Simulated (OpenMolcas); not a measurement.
# BClO (boron chloride oxide): a chain of runs

Wanted: the energy (UHF/STO-3G), then a single-point energy (CASSCF(6,6)/STO-3G), then the energy (CASPT2(6,6)/STO-3G), then the energy (SC-NEVPT2(6,6)/STO-3G) of BClO (boron chloride oxide). 

The results are computed with OpenMolcas 26.06.

2 further runs of the same task are left out: 1 for a known fault of the program, 1 that didn't finish.

### 1 Starting point

BClO: 3 atoms, total charge 0, spin state singlet. As SMILES, `O=BCl`. The B2–Cl3 distance was set to 3.277 Å, away from the relaxed value. At this shape a bond of the SMILES string is far longer than usual.

Bond lengths: O1–B2 1.193 Å.

### 2 A single-point energy at UHF/STO-3G (run 1)

File step1.inp:

```
&GATEWAY
 BasLib = $CurrDir
 Coord
 3
 angstrom
 O        2.265257       1.345616       1.392906
 B        1.358777       0.806036       0.835386
 Cl      -1.132640      -0.672810      -0.696460
 Basis = STO-3G
 Group = NoSym

&SEWARD

&SCF
 UHF
 Scramble = 0.25
 PrOrbitals = 1 1
```

The basis set STO-3G is read from a file made from the Basis Set Exchange's data (not shown).

The run is started by

```
$ export MOLCAS_MEM=1860
$ pymolcas step1.inp > step1.log
```

Standard output (excerpt; [...] marks lines left out):

```text
--- Start Module: gateway ---
[...]
--- Stop Module: gateway /rc=_RC_ALL_IS_WELL_ ---
--- Start Module: seward ---
[...]
      Basis functions           19
--- Stop Module: seward /rc=_RC_ALL_IS_WELL_ ---
--- Start Module: scf ---
[...]
       Convergence after  36 Iterations
[...]
::    Total SCF energy                               -552.7179088424
[...]
      Total spin, S                                     0.6856994612
[...]
      Total electronic charge=   30.000000
      Total            charge=   -0.000000
[...]
      Dipole Moment (debye):
      Origin of the operator (angstrom)=    0.1869    0.1108    0.1149
                   X= -1.1745E+00               Y= -6.9924E-01               Z= -7.2238E-01           Total=  1.5460E+00
      Quadrupole Moment (debye*angstrom):
[...]
--- Stop Module: scf /rc=_RC_ALL_IS_WELL_ ---
[...]
```

It took 1.8 s on 1 thread of Arm Neoverse V2, shared host; peak memory 0.37 GiB.

### 3 The energy at CASSCF(6,6)/STO-3G (run 2)

File step2.inp:

```
* BClO CASSCF
&gateway
baslib
$CurrDir
coord
3
angstrom
O        2.265257       1.345616       1.392906
B        1.358777       0.806036       0.835386
Cl      -1.132640      -0.672810      -0.696460
basis
STO-3G
group
NoSym
&seward
&rasscf
fileorb
$CurrDir/step1.UnaOrb
spin
1
nactel
6 0 0
inactive
12
ras2
6
orblisting
Nothing
orbappear
Compact
```

The basis set STO-3G is read from a file made from the Basis Set Exchange's data (not shown).

The run is started by

```
$ export MOLCAS_MEM=1860
$ pymolcas step2.inp > step2.log
```

Standard output (excerpt; [...] marks lines left out):

```text
--- Start Module: gateway ---
[...]
--- Stop Module: gateway /rc=_RC_ALL_IS_WELL_ ---
--- Start Module: seward ---
[...]
      Basis functions           19
--- Stop Module: seward /rc=_RC_ALL_IS_WELL_ ---
--- Start Module: rasscf ---
[...]
      Number of active orbitals                  6
[...]
      Spin quantum number                      0.0
[...]
      Active orbitals                            6
[...]
      Number of CSFs                           175
[...]
      Number of root(s) required                 1
[...]
      Convergence after 11 iterations
[...]
      printout of CI-coefficients larger than  0.05 for root  1
      energy=    -552.800939
      conf/sym  111111     Coeff  Weight
             1  222000  -0.77034 0.59342
            11  220200   0.56286 0.31681
            18  2udud0  -0.10335 0.01068
            26  u2du0d  -0.10335 0.01068
            31  202020   0.10421 0.01086
            39  ud20ud   0.09259 0.00857
[...]
      Natural orbitals and occupation numbers for root  1
      sym 1:   1.921898   1.921898   1.295342   0.704642   0.078110   0.078110
      ************************************************************************************************************************
      *                                                    Final results                                                     *
[...]
::    RASSCF root number  1 Total energy:   -552.80093945
[...]
      Total electronic charge=   30.000000
      Total            charge=   -0.000000
[...]
      Dipole Moment (debye):
      Origin of the operator (angstrom)=    0.1869    0.1108    0.1149
                   X= -7.3338E-01               Y= -4.3684E-01               Z= -4.5109E-01           Total=  9.6549E-01
      Quadrupole Moment (debye*angstrom):
[...]
--- Stop Module: rasscf /rc=_RC_ALL_IS_WELL_ ---
[...]
```

Wall time 1.6 s (1 thread of Arm Neoverse V2, shared host); peak memory 0.37 GiB.

### 4 The energy at CASPT2(6,6)/STO-3G (run 3)

File step3.input:

```
>>> EXPORT MOLCAS_PRINT=2

&GATEWAY
  BasLib
  $CurrDir
  Coord
  3
  angstrom
  O        2.265257       1.345616       1.392906
  B        1.358777       0.806036       0.835386
  Cl      -1.132640      -0.672810      -0.696460
  Basis
  STO-3G
  Group
  NoSym

&SEWARD

&RASSCF
  FileOrb
  $CurrDir/step2.RasOrb
  Spin
  1
  Nactel
  6 0 0
  Inactive
  12
  Ras2
  6
  OrbListing
  Nothing
  OrbAppear
  Compact

&CASPT2
  Imaginary
  0.1
  Frozen
  7
```

The basis set STO-3G is read from a file made from the Basis Set Exchange's data (not shown).

The run is started by

```
$ export MOLCAS_MEM=1860
$ pymolcas step3.input > step3.log
```

Standard output:

```text
--- Start Module: gateway ---

                                              &GATEWAY

                       available to each process: 1.9 GB of memory, 1 thread

 Basis Set     1 Label: O.STO-3G
 Basis set is read from library:.
 basistype.tbl is not found

 Basis Set     2 Label: B.STO-3G
 Basis set is read from library:.
 basistype.tbl is not found

 Basis Set     3 Label: CL.STO-3G
 Basis set is read from library:.
 basistype.tbl is not found

++    Symmetry information:
      ---------------------

                    Character Table for C1

                             E
                    a        1  x, y, xy, Rz, z, xz, Ry, yz, Rx, I
--

++    Basis set information:
      ----------------------

      Basis set label: O.STO-3G.........

      Electronic valence basis set:
      ------------------
      Associated Effective Charge   8.000000 au
      Associated Actual Charge      8.000000 au
      Nuclear Model: Point charge

      Shell  nPrim  nBasis  Cartesian Spherical Contaminant
         s       6       2        X
         p       3       1        X

      Basis set label: B.STO-3G.........

      Electronic valence basis set:
      ------------------
      Associated Effective Charge   5.000000 au
      Associated Actual Charge      5.000000 au
      Nuclear Model: Point charge

      Shell  nPrim  nBasis  Cartesian Spherical Contaminant
         s       6       2        X
         p       3       1        X

      Basis set label: CL.STO-3G.........

      Electronic valence basis set:
      ------------------
      Associated Effective Charge  17.000000 au
      Associated Actual Charge     17.000000 au
      Nuclear Model: Point charge

      Shell  nPrim  nBasis  Cartesian Spherical Contaminant
         s       9       3        X
         p       6       2        X
--

++    Molecular structure info:
      -------------------------

                    ************************************************
                    **** Cartesian Coordinates / bohr, angstrom ****
                    ************************************************

     Center  Label                x              y              z                     x              y              z
        1      O1               4.280715       2.542846       2.632211              2.265257       1.345616       1.392906
        2      B2               2.567716       1.523187       1.578651              1.358777       0.806036       0.835386
        3      CL3             -2.140379      -1.271427      -1.316119             -1.132640      -0.672810      -0.696460

                    ***************************************
                    *    InterNuclear Distances / bohr    *
                    ***************************************

               1 O1            2 B2            3 CL3
    1 O1       0.000000
    2 B2       2.254785        0.000000
    3 CL3      8.447984        6.193200        0.000000

                    *******************************************
                    *    InterNuclear Distances / angstrom    *
                    *******************************************

               1 O1            2 B2            3 CL3
    1 O1       0.000000
    2 B2       1.193181        0.000000
    3 CL3      4.470481        3.277300        0.000000
--

            Nuclear Potential Energy             47.56329271 au

--- Stop Module: gateway /rc=_RC_ALL_IS_WELL_ ---

--- Start Module: seward ---

                                              &SEWARD

                       available to each process: 1.9 GB of memory, 1 thread

               SEWARD will generate:
                  Multipole Moment integrals up to order  2
                  Kinetic Energy integrals
                  Nuclear Attraction integrals (point charge)
                  One-Electron Hamiltonian integrals
                  Velocity integrals
                  Orbital angular momentum around (  0.3532   0.2095   0.2172 )
                  Velocity quadrupole around (  0.3532   0.2095   0.2172 )
                  Two-Electron Repulsion integrals

                   Integrals are discarded if absolute value <: 1.00E-14
                   Integral cutoff threshold is set to       <: 1.00E-16

            Nuclear Potential Energy             47.56329271 au

      Basis set specifications :
      Symmetry species         a
      Basis functions           19

--- Stop Module: seward /rc=_RC_ALL_IS_WELL_ ---

--- Start Module: rasscf ---

                                              &RASSCF

                       available to each process: 1.9 GB of memory, 1 thread

      Header of the ONEINT file:
      --------------------------

      OrdInt status: non-squared

      Cartesian coordinates in angstrom:
      -----------------------------------------------------
      No.  Label        X            Y            Z
      -----------------------------------------------------
       1   O1         2.26525700   1.34561600   1.39290600
       2   B2         1.35877700   0.80603600   0.83538600
       3   CL3       -1.13264000  -0.67281000  -0.69646000
      -----------------------------------------------------
      Nuclear repulsion energy =   47.56329271

++    Wave function specifications:
      -----------------------------

      Number of closed shell electrons          24
      Number of electrons in active shells       6
      Max number of holes in RAS1 space          0
      Max nr of electrons in RAS3 space          0
      Number of inactive orbitals               12
      Number of active orbitals                  6
      Number of secondary orbitals               1
      Spin quantum number                      0.0
      State symmetry                             1
--

++    Orbital specifications:
      -----------------------

      Symmetry species                           1
                                                 a
      Frozen orbitals                            0
      Inactive orbitals                         12
      Active orbitals                            6
      RAS1 orbitals                              0
      RAS2 orbitals                              6
      RAS3 orbitals                              0
      Secondary orbitals                         1
      Deleted orbitals                           0
      Number of basis functions                 19
--

++    CI expansion specifications:
      ----------------------------

      Number of CSFs                           175
      Number of spin combinations              210
      Number of determinants                   400
      Number of root(s) required                 1
      Root chosen for geometry opt.              1
      CI root used                               1

      highest root included in the CI            1
      max. size of the explicit Hamiltonian    175
--

++    Optimization specifications:
      ----------------------------

      RASSCF algorithm: Conventional
      Maximum number of macro iterations       200
      Maximum number of SX iterations          100
      Threshold for RASSCF energy            1.000E-08
      Threshold for max MO rotation          1.000E-01
      Threshold for max BLB element          1.000E-04
      Level shift parameter                  5.000E-01
      Make Quasi-Newton update
--

      The MO-coefficients are taken from the file:
      step2.RasOrb
      Title: RASSCF average (pseudo-natural) orbitals

      Total molecular charge    0.00

      ************************************************************************************************************************
      *                                            Wave function control section                                             *
      ************************************************************************************************************************

                                         RASSCF iterations: Energy and convergence statistics
                                         ----------------------------------------------------

          iter iter root      energy       change     param      element    value   shift minimum  type update hh:mm:ss
 Nr of preliminary CI iterations:   1
        1   1    3    1  -552.80093945    0.00E+00   6.66E-06   10  19 1  1.39E-05   0.26   0.00    SX    NO    0:00:00
        2   1    3    1  -552.80093945   -1.71E-10   2.50E-06   10  19 1  4.46E-06   0.26   0.00    SX    NO    0:00:00
        3   1    3    1  -552.80093945   -2.59E-11   1.35E-06   10  19 1  1.92E-06   0.26   0.00    SX    NO    0:00:00
        4   1    3    1  -552.80093945   -7.39E-12   1.16E-06   10  19 1  7.42E-07   0.26   0.00    SX    NO    0:00:00
      Convergence after  4 iterations
        5   1    3    1  -552.80093945   -4.89E-12   1.16E-06   11  16 1 -5.61E-07   0.26   0.00    SX    NO    0:00:00

      ************************************************************************************************************************
                                                      Wave function printout:
                       occupation of active orbitals, and spin coupling of open shells (u,d: Spin up or down)
      ************************************************************************************************************************

      Note: transformation to natural orbitals
      has been made, which may change the order of the CSFs.

      printout of CI-coefficients larger than  0.05 for root  1
      energy=    -552.800939
      conf/sym  111111     Coeff  Weight
             1  222000  -0.77034 0.59342
            11  220200   0.56286 0.31681
            18  2udud0  -0.10335 0.01068
            26  u2du0d  -0.10335 0.01068
            31  202020   0.10421 0.01086
            39  ud20ud   0.09257 0.00857
            46  022002   0.10421 0.01086
            47  2uudd0   0.05011 0.00251
            51  u2ud0d   0.05011 0.00251
            55  uu20dd   0.08736 0.00763
           120  200220  -0.07652 0.00586
           127  ud02ud  -0.06805 0.00463
           135  020202  -0.07652 0.00586
           157  uu02dd  -0.06388 0.00408

      Natural orbitals and occupation numbers for root  1
      sym 1:   1.921897   1.921897   1.295343   0.704641   0.078111   0.078111

      ************************************************************************************************************************
      *                                                    Final results                                                     *
      ************************************************************************************************************************

++    Final optimization conditions:
      ------------------------------

      Average CI energy                            -552.80093945
      RASSCF energy for state  1                   -552.80093945
      Super-CI energy                                -0.00000000
      RASSCF energy change                           -0.00000000
      Max change in MO coefficients               1.182E-06
      Max non-diagonal density matrix element     1.159E-06
      Maximum BLB matrix element                 -5.612E-07
      (orbital pair  11,  16 in symmetry   1)
      Norm of electronic gradient            1.081E-06
--

      Final state energy(ies):
      ------------------------

::    RASSCF root number  1 Total energy:   -552.80093945
      Von Neumann Entropy (Root   1) =  1.41201

      Mulliken population analysis for root number:  1
      -----------------------------------------------

++    Molecular charges:
      ------------------

      Mulliken charges per centre
      ---------------------------

                O1      B2      CL3
      Total    8.2022  4.7860 17.0118

      N-E     -0.2022  0.2140 -0.0118

      Total electronic charge=   30.000000

      Total            charge=   -0.000000
--

      Expectation values of various properties for root number:  1
      -----------------------------------------------------------

++    Molecular properties:
      ---------------------

      Charge (e):
                      =   -0.0000
      Dipole Moment (debye):
      Origin of the operator (angstrom)=    0.1869    0.1108    0.1149
                   X= -7.3337E-01               Y= -4.3684E-01               Z= -4.5109E-01           Total=  9.6548E-01
      Quadrupole Moment (debye*angstrom):
      Origin of the operator (angstrom)=    0.1869    0.1108    0.1149
                  XX= -2.2760E+01              XY= -1.4381E+00              XZ= -1.4860E+00              YY= -2.1200E+01
                  YZ= -8.8435E-01              ZZ= -2.1258E+01
      In traceless form (debye*angstrom)
                  XX= -1.5317E+00              XY= -2.1571E+00              XZ= -2.2291E+00              YY=  8.0936E-01
                  YZ= -1.3265E+00              ZZ=  7.2229E-01
--

      Average orbitals are written to the RASORB file
      Natural orbitals for root   1 are written to the RASORB.1 file
      Spin density orbitals for root   1 are written to the SPDORB.1 file

--- Stop Module: rasscf /rc=_RC_ALL_IS_WELL_ ---

--- Start Module: caspt2 ---

                                              &CASPT2

                       available to each process: 1.9 GB of memory, 1 thread

 ###############################################################################
 ###    WARNING: User changed nr of frozen orbitals.                         ###
 ###############################################################################

++    Wave function specifications:
      -----------------------------

      Number of closed shell electrons          10
      Number of electrons in active shells       6
      Max number of holes in RAS1 space          0
      Max number of electrons in RAS3 space      0
      Number of inactive orbitals                5
      Number of active orbitals                  6
      Number of secondary orbitals               1
      Spin quantum number                      0.0
      State symmetry                             1
      Number of CSFs                           175
      Number of CASSCF root(s) available         1
      CASPT2 state passed to geometry opt.       1
      A file JOBMIX will be created
      This is a CASSCF or RASSCF reference function
--

++    Orbital specifications:
      -----------------------

      Symmetry species                           1
                                                 a
      Frozen orbitals                            7
      Inactive orbitals                          5
      Active orbitals                            6
      Secondary orbitals                         1
      Deleted orbitals                           0
      Number of basis functions                 19
--

++    CASPT2 specifications:
      ----------------------

      Type of calculation                        SS-CASPT2
      Fock operator                              state-specific
      IPEA shift                                 0.25
      Real shift                                 0.00
      Imaginary shift                            0.10
      The input orbitals will be transformed to quasi-canonical
--

--------------------------------------------------------------------------------
 Estimated memory requirements:
  POLY3 :                   262414
  RHS:                      275884
  SIGMA :                   254320
  PRPCTL:                        0
 Available workspace:    232487074

++ CASPT2 computation for group   1

********************************************************************************
 Multi-State initialization phase begins for group   1
--------------------------------------------------------------------------------
********************************************************************************
 Compute H0 matrices for state    1
--------------------------------------------------------------------------------
--------------------------------------------------------------------------------
 H0 matrices have been computed.

********************************************************************************
  CASPT2 EQUATION SOLUTION
--------------------------------------------------------------------------------
 Invalid disk address                    -8
 I/O error in DaFile_checkarg
 Unit =                    45

--- Stop Module: caspt2 /rc=-6 ---

.########################.
.# Non-zero return code #.
.########################.

    Timing: Wall=1.25 User=1.02 System=0.22
```

It took 1.4 s on 1 thread of Arm Neoverse V2, shared host; peak memory 0.37 GiB.

The job broke off with an error.

(Continued in part 2 of 2.)
